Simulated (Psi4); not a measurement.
# BH2O (SMILES [BH]O) at UB3LYP/def2-SVP (sweep point 7)

Aim: the vertical doublet–quartet gap of BH2O at UB3LYP/def2-SVP (sweep point 7), from 2 runs. Input form: a Python script.

The calculation is run with Psi4 1.11.

4 further runs of the same task are left out: 4 set aside as unsound or not needed.

### 1 Starting point

The species is BH2O (4 atoms), meant as a doublet with charge 0. SMILES: `[BH]O`. The coordinates come from a PBE0-D4/def2-TZVP relaxation.

Bond lengths: B1–O2 1.333 Å, B1–H3 1.201 Å, O2–H4 0.961 Å. Angles: B1–O2–H4 114.6°, O2–B1–H3 121.0°.

### 2 A single-point energy at UB3LYP/def2-SVP (sweep point 7)

job.py reads:

```python
import psi4

psi4.set_memory(1600000000)
psi4.set_num_threads(1)
psi4.core.set_output_file('output.dat', False)

mol = psi4.geometry("""
0 2
B     -0.01152733    -0.91746203     0.73378065
O      0.22620022     1.02895587    -0.84773114
H     -2.01104654    -1.95095325     1.02101903
H      1.90125345     1.72569790    -0.94542998
units bohr
symmetry c1
""")

psi4.set_options({
    'basis': 'def2-SVP',
    'reference': 'uks',
    'puream': True,
    'scf_type': 'pk',
    'dft_radial_points': 150,
    'dft_spherical_points': 974,
    'maxiter': 150,
})

result = psi4.energy("B3LYP")
print(f'total energy {result:.8f} hartree = {result * 27.211386:.5f} eV')
```

Run with:

```
python job.py
```

output.dat:

```text
[...]
  Running in c1 symmetry.
[...]
  Nuclear repulsion =   25.941696505943401
[...]
  Multiplicity = 2
[...]
  Nalpha       = 8
  Nbeta        = 7
[...]
    Number of basis functions: 38
[...]
   @UKS iter   1:  -101.02996895713220   -3.42414e-01   1.51379e-02 ADIIS/DIIS
[...]
   @UKS iter   8:  -101.16255244012935   -1.13124e-08   7.82845e-07 DIIS
[...]
   @S^2 Observed:                7.514285177E-01
[...]
    Orbital Energies [Eh]
    ---------------------
    Alpha Occupied:
       1A    -19.181890     2A     -6.798809     3A     -1.044341
       4A     -0.593623     5A     -0.438614     6A     -0.412500
       7A     -0.390656     8A     -0.191278
    Alpha Virtual:
       9A     -0.020767    10A      0.041456    11A      0.161739
      12A      0.184216    13A      0.221768    14A      0.284716
      15A      0.306593    16A      0.512224    17A      0.543489
      18A      0.681381    19A      0.916224    20A      0.928944
      21A      0.945676    22A      0.968633    23A      1.094135
      24A      1.126286    25A      1.247155    26A      1.353382
[...]
  @UKS Final Energy:  -101.16255244012935
   => Energetics <=
    Nuclear Repulsion Energy =             25.9416965059434013
    One-Electron Energy =                -188.5889581398018890
    Two-Electron Energy =                  72.2919041563988003
    DFT Exchange-Correlation Energy =     -10.8071949626696693
    Empirical Dispersion Energy =           0.0000000000000000
    VV10 Nonlocal Energy =                  0.0000000000000000
    Total Energy =                       -101.1625524401293461
[...]
 Multipole Moments:
 ------------------------------------------------------------------------------------
     Multipole            Electronic (a.u.)      Nuclear  (a.u.)        Total (a.u.)
 ------------------------------------------------------------------------------------
 L = 1.  Multiply by 2.5417464519 to convert [e a0] to [Debye]
 Dipole X            :          0.5637940           -0.1051617            0.4586323
 Dipole Y            :          0.1408104            0.2503438            0.3911542
 Dipole Z            :          0.0468932           -0.2436892           -0.1967960
 Magnitude           :                                                    0.6340930
[...]
```

Standard output:

```text
total energy -101.16255244 hartree = -2752.77326 eV
```

Run time: 11 s. Hardware: 1 thread of Intel Xeon Platinum 8488C (Sapphire Rapids), shared host; peak memory 0.85 GiB.

### 3 The quartet, same level

run.py reads:

```python
import psi4

psi4.set_memory('1600 MB')
psi4.set_num_threads(1)
psi4.set_output_file('psi4.out', False)

geom = psi4.geometry("""
0 4
B     -0.01152733    -0.91746203     0.73378065
O      0.22620022     1.02895587    -0.84773114
H     -2.01104654    -1.95095325     1.02101903
H      1.90125345     1.72569790    -0.94542998
units au
symmetry c1
""")

psi4.set_options({
    'reference': 'uks',
    'puream': True,
    'scf_type': 'pk',
    'dft_radial_points': 150,
    'dft_spherical_points': 974,
    'maxiter': 150,
})

e_tot = psi4.energy('b3lyp/def2-SVP')
print(f'b3lyp/def2-SVP energy: {e_tot:.10f} Eh')
for k, v in sorted(psi4.core.scalar_variables().items()):
    print(f'{k:45s} {v:18.10f}')
```

Run with:

```
python run.py
```

psi4.out:

```text
[...]
  Running in c1 symmetry.
[...]
  Nuclear repulsion =   25.941696505943401
[...]
  Multiplicity = 4
[...]
  Nalpha       = 9
  Nbeta        = 6
[...]
    Number of basis functions: 38
[...]
   @UKS iter   1:  -100.70744766253735   -1.98928e-02   1.62303e-02 ADIIS/DIIS
[...]
   @UKS iter  18:  -100.88112308947298   -6.15265e-09   6.27375e-07 DIIS
[...]
   @S^2 Observed:                3.753578136E+00
[...]
    Orbital Energies [Eh]
    ---------------------
    Alpha Occupied:
       1A    -19.260472     2A     -6.774504     3A     -1.120574
       4A     -0.653781     5A     -0.499865     6A     -0.490106
       7A     -0.469428     8A     -0.192695     9A     -0.118727
    Alpha Virtual:
      10A      0.013367    11A      0.139891    12A      0.162378
      13A      0.215238    14A      0.286239    15A      0.290682
      16A      0.479599    17A      0.508454    18A      0.638970
      19A      0.861148    20A      0.873996    21A      0.915541
      22A      0.935387    23A      1.066427    24A      1.081310
      25A      1.207638    26A      1.314671    27A      1.425212
[...]
  @UKS Final Energy:  -100.88112308947298
   => Energetics <=
    Nuclear Repulsion Energy =             25.9416965059434013
    One-Electron Energy =                -187.7877095754213315
    Two-Electron Energy =                  71.7436822715463904
    DFT Exchange-Correlation Energy =     -10.7787922915414534
    Empirical Dispersion Energy =           0.0000000000000000
    VV10 Nonlocal Energy =                  0.0000000000000000
    Total Energy =                       -100.8811230894729789
[...]
 Multipole Moments:
 ------------------------------------------------------------------------------------
     Multipole            Electronic (a.u.)      Nuclear  (a.u.)        Total (a.u.)
 ------------------------------------------------------------------------------------
 L = 1.  Multiply by 2.5417464519 to convert [e a0] to [Debye]
 Dipole X            :          0.2978492           -0.1051617            0.1926875
 Dipole Y            :          0.5799754            0.2503438            0.8303193
 Dipole Z            :         -0.2560132           -0.2436892           -0.4997024
 Magnitude           :                                                    0.9880592
[...]
```

The script printed:

```text
b3lyp/def2-SVP energy: -100.8811230895 Eh
CURRENT ENERGY                                   -100.8811230895
CURRENT REFERENCE ENERGY                         -100.8811230895
DD SOLVATION ENERGY                                 0.0000000000
DFT FUNCTIONAL TOTAL ENERGY                      -100.8811230895
DFT TOTAL ENERGY                                 -100.8811230895
DFT VV10 ENERGY                                     0.0000000000
DFT XC ENERGY                                     -10.7787922915
GRID ELECTRONS ALPHA                                8.9999999968
GRID ELECTRONS BETA                                 5.9999999990
GRID ELECTRONS TOTAL                               14.9999999958
NUCLEAR REPULSION ENERGY                           25.9416965059
ONE-ELECTRON ENERGY                              -187.7877095754
PCM POLARIZATION ENERGY                             0.0000000000
PE ENERGY                                           0.0000000000
SCF ITERATION ENERGY                             -100.8811230895
SCF ITERATIONS                                     18.0000000000
SCF TOTAL ENERGY                                 -100.8811230895
TWO-ELECTRON ENERGY                                71.7436822715
XC GRID RADIAL POINTS                             150.0000000000
XC GRID SPHERICAL POINTS                          974.0000000000
XC GRID TOTAL POINTS                           560134.0000000000
```

Wall time 21 s (1 thread of Intel Xeon Platinum 8488C (Sapphire Rapids), shared host); peak memory 0.84 GiB.

### 4 Results

At UB3LYP/def2-SVP (sweep point 7):

```
                                        quantity          value
                           doublet: total energy  -101.16255 Eh
                          doublet: dipole moment         1.61 D
     doublet: HOMO energy (highest over α and β)       -5.20 eV
      doublet: LUMO energy (lowest over α and β)       -1.35 eV
                                   doublet: ⟨S²⟩          0.751
                           quartet: total energy  -100.88112 Eh
                          quartet: dipole moment         2.51 D
     quartet: HOMO energy (highest over α and β)       -3.23 eV
                                   quartet: ⟨S²⟩          3.754
vertical energy of the quartet above the doublet       7.658 eV
```

In words: At this shape the quartet lies 7.66 eV (739 kJ/mol) above the doublet.
